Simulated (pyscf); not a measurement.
`[F][N][F]` [doublet] + `[F]` [doublet] → `[N][F]` [triplet] + `[F][F]`, an atom transfer (triplet surface; F–N broken, F–F formed). Single points on ωB97X-D3(BJ)/def2-SVP structures (PySCF, gas phase). Correlated levels are frozen-core, on RHF or UHF. ΔMP2 is the change of the MP2 total energy from the triple- to the quadruple-zeta basis. Energies in kcal/mol from the separated reactants.

Small-basis levels: PySCF, no dispersion term, spherical d functions. Open shells are spin-unrestricted. 

In single points BP86/6-31G* puts the saddle at 20.4 kcal/mol and the reaction energy at +24.7 kcal/mol. Do these agree with CCSD(T)/def2-TZVPP + ΔMP2(QZVPP) to within a few kcal/mol?

CCSD(T)/def2-TZVPP + ΔMP2(QZVPP) gives ΔE‡ = 44.0 kcal/mol and ΔE = +29.8 kcal/mol. BP86/6-31G* lies 23.5 kcal/mol under it in the barrier and 5.1 kcal/mol under it in the reaction energy, so on this step the two levels differ by more than 3.0 kcal/mol. With so contaminated a reference at the saddle, the barrier's difference can't be put down to BP86 alone. At BP86/6-31G* this geometry lies under one side, so its ΔE‡ may be no barrier of that level. CCSD(T)/def2-TZVPP + ΔMP2(QZVPP) has limits of its own. F–N•–F + F• also meet on a surface of lower spin, which isn't treated here. One saddle was located; it need not be the lowest between these sides. The angle at the transferred F is 173°. The CCSD(T) − MP2 part came from the unnamed code, without density fitting, on the same reference. An unrestricted DFT solution here is markedly spin-contaminated. An open-shell T1 diagnostic exceeds 0.045. A UHF reference is spin-contaminated (<S²> up to 2.64), which harms MP2 most. Left out: the spin-orbit lowering of F.
